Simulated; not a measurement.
A first, cheap relaxation of C2H4ClFO (`OC(Cl)CF`).

```yaml
crystal:
  periodic: [false, false, false]
  atoms:
    - {symbol: O, position_ang: [-1.358700, 0.709500, -0.019400]}
    - {symbol: C, position_ang: [-0.033500, 0.602100, 0.281900]}
    - {symbol: Cl, position_ang: [0.856100, 1.643900, -0.839700]}
    - {symbol: C, position_ang: [0.464000, -0.844000, 0.151600]}
    - {symbol: F, position_ang: [0.176500, -1.292700, -1.139000]}
    - {symbol: H, position_ang: [-1.454800, 0.621400, -0.994900]}
    - {symbol: H, position_ang: [0.160900, 0.966100, 1.306600]}
    - {symbol: H, position_ang: [1.487300, -0.980300, 0.382700]}
    - {symbol: H, position_ang: [-0.209200, -1.472300, 0.853200]}
basis:
  gaussian: {orbitals: def2-SVP}
hamiltonian: {xc: pbe, dispersion: d4}
relax: {f_tol: 0.03, max_steps: 200}
```

```sh
$ dft run in.yaml --threads 4 --pin off --events-out ev --progress --plain --max-ram 10444MiB
```

Output, abridged:

```
Functional definition: PBE
mean field -19403.44297690 eV, -713.0633772749 hartree, gradient 2.1e-5 eV, S^2 0.000000; 0 other end points of the search recorded, 0 dependent functions left out
relax step   1: F+E_penalty+E_count = -19403.61148279 eV  Δ(F+E_penalty+E_count) = +0.000e0 eV  max|allowed force component| = 3.248e0 eV/Å  Δτ_max = 0.0000 Å  (28 SCF iters, accepted)
mean field -19403.64194294 eV, -713.0706891423 hartree, gradient 2.2e-5 eV, S^2 0.000000; 0 other end points of the search recorded, 0 dependent functions left out
relax step   2: F+E_penalty+E_count = -19403.80949403 eV  Δ(F+E_penalty+E_count) = -1.980e-1 eV  max|allowed force component| = 9.080e-1 eV/Å  Δτ_max = 0.1110 Å  (28 SCF iters, accepted)
mean field -19403.67427639 eV, -713.0718773745 hartree, gradient 1.6e-5 eV, S^2 0.000000; 0 other end points of the search recorded, 0 dependent functions left out
relax step   3: F+E_penalty+E_count = -19403.84162377 eV  Δ(F+E_penalty+E_count) = -3.213e-2 eV  max|allowed force component| = 4.660e-1 eV/Å  Δτ_max = 0.1557 Å  (29 SCF iters, accepted)
mean field -19403.70625321 eV, -713.0730525008 hartree, gradient 1.7e-5 eV, S^2 0.000000; 0 other end points of the search recorded, 0 dependent functions left out
relax step   4: F+E_penalty+E_count = -19403.87268911 eV  Δ(F+E_penalty+E_count) = -3.107e-2 eV  max|allowed force component| = 3.230e-1 eV/Å  Δτ_max = 0.0893 Å  (29 SCF iters, accepted)
mean field -19403.71227367 eV, -713.0732737487 hartree, gradient 1.8e-5 eV, S^2 0.000000; 0 other end points of the search recorded, 0 dependent functions left out
relax step   5: F+E_penalty+E_count = -19403.87912554 eV  Δ(F+E_penalty+E_count) = -6.436e-3 eV  max|allowed force component| = 9.979e-2 eV/Å  Δτ_max = 0.0319 Å  (30 SCF iters, accepted)
mean field -19403.71422316 eV, -713.0733453912 hartree, gradient 1.8e-5 eV, S^2 0.000000; 0 other end points of the search recorded, 0 dependent functions left out
relax step   6: F+E_penalty+E_count = -19403.88114669 eV  Δ(F+E_penalty+E_count) = -2.021e-3 eV  max|allowed force component| = 5.871e-2 eV/Å  Δτ_max = 0.0273 Å  (31 SCF iters, accepted)
mean field -19403.71485492 eV, -713.0733686080 hartree, gradient 1.8e-5 eV, S^2 0.000000; 0 other end points of the search recorded, 0 dependent functions left out
relax step   7: F+E_penalty+E_count = -19403.88173817 eV  Δ(F+E_penalty+E_count) = -5.915e-4 eV  max|allowed force component| = 2.052e-2 eV/Å  Δτ_max = 0.0183 Å  (29 SCF iters, accepted)
mean field -19403.71485492 eV, -713.0733686080 hartree, gradient 2.1e-5 eV, S^2 0.000000; 1 other end points of the search recorded, 0 dependent functions left out
Total energy: -19403.88176446 eV, -713.0795024205 hartree
Atom 0 at    -1.356418     0.801709    -0.091624 Å, force     0.020517    -0.001538     0.000879 eV/Å
Atom 1 at    -0.046520     0.629231     0.278827 Å, force    -0.007093    -0.009659    -0.006277 eV/Å
Atom 2 at     1.109709     1.693972    -0.714658 Å, force    -0.003078    -0.000268     0.002074 eV/Å
Atom 3 at     0.394256    -0.822891     0.126185 Å, force    -0.015939     0.006048    -0.010123 eV/Å
Atom 4 at     0.024010    -1.258208    -1.140659 Å, force     0.000964    -0.000980     0.007218 eV/Å
Atom 5 at    -1.466060     0.306742    -0.932497 Å, force     0.000183     0.003362     0.003379 eV/Å
Atom 6 at     0.082886     0.980945     1.320936 Å, force    -0.005525     0.001273     0.000875 eV/Å
Atom 7 at     1.489640    -0.935188     0.256832 Å, force     0.007634     0.002008    -0.000392 eV/Å
Atom 8 at    -0.142904    -1.442611     0.879657 Å, force     0.002337    -0.000247     0.002367 eV/Å
Dipole moment:    -0.033696    -0.341156     0.299281 e Å
```

Run time 5.5 s (4 threads of an INTEL XEON PLATINUM 8581C on a shared host); peak host memory 0.17 GiB.

Hardware used for the timed runs behind this: 4 threads of Intel Xeon Platinum 8581C. The machines were shared, and the program was a development build.
